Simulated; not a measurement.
Input (BHLYP/def2-TZVPD):

Input:
```yaml
crystal:
  periodic: [false, false, false]
  atoms:
    - {symbol: N, position_ang: [-0.05626858, 0.65864215, -0.00484970]}
    - {symbol: N, position_ang: [0.02549416, -0.78015421, -0.08501714]}
    - {symbol: H, position_ang: [0.30108197, 1.08680797, 0.86074606]}
    - {symbol: H, position_ang: [-1.03733086, 0.93250674, -0.12356116]}
    - {symbol: H, position_ang: [-0.50516407, -1.17372953, 0.68773675]}
    - {symbol: H, position_ang: [1.00160868, -1.05003496, 0.00449883]}
    - {symbol: H, position_ang: [0.45522520, 1.05503422, -0.80035260]}
basis:
  gaussian:
    orbitals: def2-TZVPD
hamiltonian:
  xc: {name: BHLYP}
total_charge: 1
output: {forces: true}
```

End of the output:

```
integrals: 0.02 GiB planned
641 factors; their error is unknown
mean field: 0.32 GiB planned
mean field evaluation 1: about -3043.8264 eV, gradient 7.0e1 eV
mean field evaluation 2: about -3044.5361 eV, gradient 6.5e1 eV
mean field evaluation 4: about -3052.8027 eV, gradient 1.4e0 eV
mean field evaluation 8: about -3052.8154 eV, gradient 4.1e-2 eV
mean field evaluation 16: about -3052.8154 eV, gradient 2.5e-5 eV
mean field -3052.81537408 eV, -112.1888957248 hartree, gradient 2.5e-5 eV, S^2 0.000000; 0 other end points of the search recorded, 0 dependent functions left out
the calculation of the forces begins
reference -3052.81548845 eV, -112.1888999277 hartree; 9, 9 occupied and 110, 110 virtual orbitals, 641 factors
Total energy: -3052.81548845 eV, -112.1888999277 hartree
Atom 0 at    -0.056269     0.658642    -0.004850 Å, force    -0.016354    -0.040519    -0.043403 eV/Å
Atom 1 at     0.025494    -0.780154    -0.085017 Å, force     0.138528     0.270493     0.354472 eV/Å
Atom 2 at     0.301082     1.086808     0.860746 Å, force    -0.145130    -0.237135    -0.362993 eV/Å
Atom 3 at    -1.037331     0.932507    -0.123561 Å, force     0.382193    -0.116521     0.049369 eV/Å
Atom 4 at    -0.505164    -1.173730     0.687737 Å, force     0.214914     0.168177    -0.288958 eV/Å
Atom 5 at     1.001609    -1.050035     0.004499 Å, force    -0.378555     0.119458    -0.019852 eV/Å
Atom 6 at     0.455225     1.055034    -0.800353 Å, force    -0.195596    -0.163953     0.311364 eV/Å
Dipole moment:     0.075699     0.534603     0.263728 e Å
```

It need not be the lowest isomer of its formula.
